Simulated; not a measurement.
Program: an electronic-structure code. Geometries: PBE0-D4/def2-TZVP. ΔE: electronic, gas phase. CCSD(T)/CBS adds triple-zeta CCSD(T) − MP2 to the extrapolated MP2 energy (def2 sets, frozen cores). This one scheme is used for every species. DFT in def2-TZVPP.

`CC1CCSC1` + `FC(F)F` → `CC(F)(F)F` + `C1CCSC1`  (formal exchange of groups at a C–C bond)

`CC1CCSC1`:

```xyz
16

C    -0.901   -1.125    1.237
C    -0.510   -0.272    0.045
C     0.268    0.984    0.417
C     0.728    1.622   -0.881
S     1.172    0.243   -1.987
C     0.379   -1.017   -0.944
H    -1.552   -0.574    1.920
H    -0.014   -1.436    1.798
H    -1.433   -2.027    0.925
H    -1.417    0.040   -0.488
H     1.137    0.701    1.023
H    -0.337    1.677    1.010
H    -0.072    2.208   -1.339
H     1.595    2.269   -0.748
H     1.145   -1.590   -0.414
H    -0.189   -1.703   -1.575
```

`FC(F)F`:

```xyz
5

F     0.613    0.930    0.693
C     0.041   -0.040   -0.018
F    -0.885   -0.628    0.737
F    -0.558    0.507   -1.073
H     0.789   -0.768   -0.339
```

`CC(F)(F)F`:

Z-matrix (Å, degrees):
```
C
C 1 1.497
H 1 1.089 2 109.3
H 1 1.089 2 109.3 3 -120.0
H 1 1.089 2 109.3 3 120.0
F 2 1.341 1 111.8 3 180.0
F 2 1.341 1 111.8 3 -60.0
F 2 1.341 1 111.8 3 60.0
```

`C1CCSC1`:

```xyz
13

C     0.505   -0.140    0.898
C     0.534    0.855   -0.252
C    -0.843    0.809   -0.893
S    -1.362   -0.938   -0.847
C    -0.061   -1.432    0.330
H     1.495   -0.299    1.334
H    -0.152    0.233    1.690
H     1.291    0.551   -0.981
H     0.782    1.867    0.082
H    -1.561    1.413   -0.333
H    -0.836    1.152   -1.928
H    -0.498   -2.071    1.098
H     0.707   -2.001   -0.198
```

```tsv
level	ΔE (kJ/mol)	difference from CCSD(T)/CBS
PBE-D4	-24.5	-0.4
CAM-B3LYP-D4	-27.9	-3.8
ωB97X-V	-27.6	-3.5
PBE-QIDH	-24.6	-0.5
PBE	-27.8	-3.7
revPBE	-27.6	-3.5
r2SCAN0	-30.4	-6.3
BHLYP	-30.6	-6.5
CAM-B3LYP	-31.2	-7.1
RPA@PBE/def2-TZVPP	-20.7	3.4
CCSD/def2-SVP	-24.2	-0.1
MP2/def2-TZVPP	-18.7	5.4
CCSD/def2-TZVPP	-23.2	0.9
HF/def2-QZVPP	-30.6	-6.5
MP2/CBS(def2)	-20.8	3.3
CCSD/CBS(def2)	-25.3	-1.2
CCSD(T)/CBS	-24.1	0
```

Largest T1 diagnostic among the species: 0.012.

In def2-TZVPP, CCSD(T) changes the Hartree–Fock value by +8.6 kJ/mol (the triples alone add +1.1 kJ/mol) and MP2 changes it by +12.0 kJ/mol. The D4 term adds +5.0 kJ/mol with B3LYP and +3.1 kJ/mol with PBE0; it sums over pairs of atoms, weighted by their polarisabilities, and B3LYP, whose exchange is more repulsive, gets the larger term. Leaving LDA and LC-ωPBE aside and taking each functional with its dispersion term where it has one, the values, not all of them listed here, spread over 9.0 kJ/mol, from B97M-V to revPBE-D4.

B3LYP here is the variant with VWN-RPA as its local correlation; programs differ in this.

CCSD(T)/CBS has its own doubt, a few kJ/mol and more with outer-core shells, so smaller differences from it don't rank the levels.

Wall-clock times of runs on species here (5 to 16 atoms): revPBE-D4/def2-TZVPP single point (4 runs), 0.6 to 2.8 s each on 2 to 4 threads, plus one NVIDIA H100 GPU for one of the runs; B3LYP-D4/def2-TZVPP single point (4 runs), 0.85 to 6 s each on 2 to 4 threads, plus one NVIDIA H100 GPU for one of the runs; LC-wPBE/def2-TZVPP single point (3 runs), 0.7 to 3.3 s each on 2 to 4 threads, plus one NVIDIA H100 GPU for one of the runs; wB97X-V/def2-TZVPP single point (4 runs), 1.8 to 9 s each on 2 to 4 threads, plus one NVIDIA H100 GPU for one of the runs; PBE0-D4/def2-TZVP relaxation (4 runs), 3.8 to 22 s each on 2 to 4 threads, plus one NVIDIA H100 GPU for one of the runs; PBE0-D4/def2-TZVP vibrational analysis (4 runs), 11 s to 3.5 min each on 2 to 4 threads, plus one NVIDIA H100 GPU for one of the runs. They ran on AMD EPYC 7R13 or Arm Neoverse V2 (where recorded). Some hosts and some GPUs were shared, and the program was a development build.
